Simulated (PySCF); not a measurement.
# PH3F+ (SMILES F[PH3+]): levels of theory compared

Aim: a comparison of 6 runs (PBE/STO-3G, UPBE0/STO-3G, wB97X-V/STO-3G, UMP2/STO-3G, BCCD(T)/STO-3G, NEVPT2(2,2)/STO-3G) of PH3F+. Input form: a Python script.

Program for the calculation: PySCF 2.14.0.

7 further runs of the same task are left out: 7 set aside as unsound or not needed.

## Step 1: The system as given

PH3F+ has 5 atoms, charge +1, and is taken as a singlet. SMILES: `F[PH3+]`. One bond was lengthened or shortened from a relaxed shape.

Bond lengths: F1–P2 1.869 Å, P2–H3 1.382 Å, P2–H4 1.383 Å, P2–H5 1.383 Å. Angles: F1–P2–H3 102.8°, F1–P2–H4 102.8°, F1–P2–H5 102.8°, H3–P2–H4 115.3°, H3–P2–H5 115.3°, H4–P2–H5 115.3°.

## Step 2: The energy at PBE/STO-3G (run 1)

Contents of run.py:

```python
from pyscf import gto, dft

system = gto.M(
    atom=[
    ('F', (-1.663140, 0.304962, 0.415465)),
    ('P', (0.122590, -0.022380, -0.030680)),
    ('H', (0.038180, -0.428620, -1.349370)),
    ('H', (0.486130, -1.008290, 0.868130)),
    ('H', (0.718590, 1.208890, 0.170830)),
],
    max_memory=1860,
    charge=1,
    basis='sto-3g',
    verbose=3,
)

mf = dft.RKS(system)
mf.xc = 'pbe'
mf.grids.level = 5
mf.conv_tol = 1e-10
mf.kernel()
if not mf.converged:
    mf = mf.newton().run(mf.mo_coeff, mf.mo_occ)

energy = mf.e_tot
print('Final energy', energy)
```

Command:

```
$ OMP_NUM_THREADS=1 python run.py
```

Log:

```text
converged SCF energy = -437.11550663268
Final energy -437.1155066326804
```

It took 4.2 s on 1 thread of Arm Neoverse N1, shared host; peak memory 0.19 GiB.

## Step 3: The energy at UPBE0/STO-3G (run 2)

Contents of run.py:

```python
from pyscf import gto, dft

system = gto.M(
    atom='''
F     -3.142879     0.576295     0.785115
P      0.231662    -0.042292    -0.057977
H      0.072150    -0.809974    -2.549940
H      0.918653    -1.905392     1.640528
H      1.357938     2.284471     0.322822
''',
    max_memory=1860,
    charge=1,
    unit='bohr',
    basis='sto-3g',
    verbose=3,
)

ks = dft.UKS(system)
ks.xc = 'pbe0'
ks.grids.level = 5
ks.conv_tol = 1e-10
ks.kernel()
if not ks.converged:
    ks = ks.newton().run(ks.mo_coeff, ks.mo_occ)
for _ in range(3):
    mo, _, stable, _ = ks.stability(return_status=True)
    if stable:
        break
    ks.kernel(ks.make_rdm1(mo, ks.mo_occ))

energy = ks.e_tot
print('E = %.10f Eh' % energy)
```

Command:

```
$ OMP_NUM_THREADS=1 python run.py
```

Log:

```text
converged SCF energy = -437.180048573238  <S^2> = -8.8817842e-15  2S+1 = 1
<class 'pyscf.dft.uks.UKS'> wavefunction is stable in the internal stability analysis
E = -437.1800485732 Eh
```

It took 12 s on 1 thread of Arm Neoverse N1, shared host; peak memory 0.35 GiB.

Runs 3 to 5 aren't shown in full; the table further down has their settings and results.

## Step 4: A single-point energy at NEVPT2(2,2)/STO-3G (run 6)

Contents of calc.py:

```python
import numpy
from pyscf import gto, scf, mp, mcscf, mrpt

mol = gto.M(
    atom='''
F     -3.142879     0.576295     0.785115
P      0.231662    -0.042292    -0.057977
H      0.072150    -0.809974    -2.549940
H      0.918653    -1.905392     1.640528
H      1.357938     2.284471     0.322822
''',
    max_memory=1860,
    basis='sto-3g',
    unit='bohr',
    charge=1,
    verbose=4,
)

mf = mol.RHF()
mf.conv_tol = 1e-10
mf.kernel()
if not mf.converged:
    mf = mf.newton().run(mf.mo_coeff, mf.mo_occ)

pt = mp.MP2(scf.addons.convert_to_uhf(mf)).run()
noons, natorbs = mcscf.addons.make_natural_orbitals(pt)
print('natural occupations', numpy.round(noons[:40], 4))
cas = mcscf.CASSCF(mf, 2, 2)
cas.fix_spin_(ss=0.0)
cas.natorb = True
cas.kernel(natorbs)
e_pt2 = mrpt.NEVPT(cas).kernel()
e_tot = cas.e_tot + e_pt2
print('Final energy', e_tot)
```

Command:

```
$ OMP_NUM_THREADS=1 python calc.py
```

Log:

```text
PySCF version 2.14.0

[... 55 lines left out ...]
converged SCF energy = -436.418531959457
[... 53 lines left out ...]
1-step CASSCF converged in   3 macro ( 19 JK   7 micro) steps
[... 11 lines left out ...]
CASSCF energy = -436.470746340383
[... 23 lines left out ...]
Nevpt2 Energy = -0.041977013694420
Final energy -436.5127233540778
```

Run time: 1.3 s. Hardware: 1 thread of Arm Neoverse N1, shared host; peak memory 0.12 GiB.

## Step 5: All runs side by side

```csv
run,level,follow instability,nlc grid,energy (Eh),HOMO energy (eV),LUMO energy (eV),HOMO–LUMO gap (eV),wall time
1,PBE/STO-3G,–,–,-437.115507,-10.89,-7.20,3.69,4.2 s
2,UPBE0/STO-3G,yes,–,-437.180049,-13.50,-5.80,7.70,12 s
3,wB97X-V/STO-3G,–,1,-437.316962,-16.03,-3.23,12.80,23 s
4,UMP2/STO-3G,yes,–,-436.481076,-18.83,-1.06,17.77,1.2 s
5,BCCD(T)/STO-3G,–,–,-436.531255,–,–,–,1.5 s
6,"NEVPT2(2,2)/STO-3G",–,–,-436.512723,-19.78,-0.45,19.34,1.3 s
```

## Step 6: Outcome

| quantity | value |
| --- | --- |
| run 6: total energy | -436.51272 Eh |
| run 6: HOMO energy (Hartree–Fock orbitals) | -19.78 eV |
| run 6: LUMO energy (Hartree–Fock orbitals) | -0.45 eV |
| run 6: HOMO–LUMO gap (Hartree–Fock orbitals) | 19.34 eV |

What this shows: Over runs 1, 2, 3 the HOMO–LUMO gap runs from 3.69 eV (PBE/STO-3G) to 12.80 eV (wB97X-V/STO-3G). Totals of different functionals can't be ranked against each other. In runs 1, 2, 3, 4, 5, 6 the basis is minimal, so the values are rough. Spin contamination of the reference: run 4 ⟨S²⟩ = 0.20. All runs together took 44 s, the longest 23 s.
